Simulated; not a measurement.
Input file for the program: R-wB97X-V/def2-TZVPPD on CHF3 (SMILES FC(F)F) with ghost functions, monomers drawn apart or pushed together. Files ending in .json are basis or fitting sets from the Basis Set Exchange.

Input:
```yaml
crystal:
  periodic: [false, false, false]
  atoms:
    - {symbol: F, position_ang: [-0.16772690, 1.12356833, 2.23584973]}
    - {symbol: C, position_ang: [0.21654800, -0.05160730, 2.80063352]}
    - {symbol: F, position_ang: [-0.82333003, -0.53473423, 3.48393189]}
    - {symbol: F, position_ang: [1.21033693, 0.21111698, 3.65204293]}
    - {symbol: H, position_ang: [0.53471045, -0.74480935, 2.02335552]}
basis:
  gaussian:
    orbitals: def2-TZVPPD.json
    ghost_atoms:
      - {symbol: F, position_ang: [0.25024175, 0.23257027, -0.14423264]}
      - {symbol: H, position_ang: [-0.02466204, 0.91421912, 0.42293237]}
hamiltonian:
  xc: {name: wB97X-V}
scf: {lower_state_search: off}
```

It printed:

```
WARN dft: RAYON_NUM_THREADS=2 ignored (pool sized by the plan → 2); use --threads N
Functional definition: wB97X-V
these checks for a lower state are left out or cut short: stability, starts, cluster_reference, orbital_swaps, neighbouring_geometries, increment
integrals: 0.18 GiB planned
1068 factors; their error is unknown
integrals: 0.22 GiB planned
306 factors; integrals over basis functions are off by at most 3.8e-5 eV
mean field: 1.51 GiB planned
mean field evaluation 1: about -9202.7597 eV, gradient 4.1e1 eV
mean field evaluation 2: about -9202.6802 eV, gradient 4.5e1 eV
mean field evaluation 4: about -9205.1809 eV, gradient 5.4e-1 eV
mean field evaluation 8: about -9205.1915 eV, gradient 3.8e-1 eV
mean field evaluation 16: about -9205.1916 eV, gradient 2.9e-6 eV
mean field -9205.19159354 eV, -338.2845515597 hartree, gradient 2.9e-6 eV, S^2 0.000000; 0 other end points of the search recorded, 0 dependent functions left out
reference -9205.19159115 eV, -338.2845514719 hartree; 17, 17 occupied and 214, 214 virtual orbitals, 1068 factors
Total energy: -9205.19159115 eV, -338.2845514719 hartree
Checks for a lower state left out: stability, starts, cluster_reference, orbital_swaps, neighbouring_geometries, increment
```

The calculation finished and met its thresholds.

Cost: around 6 core-seconds (rough).
